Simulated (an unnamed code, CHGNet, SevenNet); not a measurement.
How the c axis length of tetragonal perovskite KNbO₃ (high-temperature phase) moves with the method

No measured value is used here.

```tsv
level (code)	value (Å)
CHGNet 0.3.0	4.230
CHGNet-r²SCAN	4.118
SevenNet-0	4.225
LDA (unnamed code)	___
PBE (unnamed code)	4.230
PBEsol (unnamed code)	4.067
PBE-D3(BJ) (unnamed code)	4.113
r²SCAN (unnamed code)	4.111
r²SCAN+rVV10 (unnamed code)	___
HSE06 (unnamed code)	4.150
PBE0 (unnamed code)	___
r²SCAN0 (unnamed code)	___
```

Question: Fill in the missing entries.

Answer: 
- LDA (unnamed code), value (Å): 3.995
- r²SCAN+rVV10 (unnamed code), value (Å): 4.072
- PBE0 (unnamed code), value (Å): 4.145
- r²SCAN0 (unnamed code), value (Å): 4.085

At every level the cell is the tetragonal one (P4mm), which can be a saddle point above a distorted one. Cutoffs and k meshes differ between the levels. The unnamed code's density-functional and Hartree–Fock values are scalar-relativistic unless marked +SOC, with PAW data made under PBE.

Machine-learned potentials (CHGNet 0.3.0, CHGNet-r²SCAN, SevenNet-0) are trained on DFT data: a solid inside that data is no test of them.
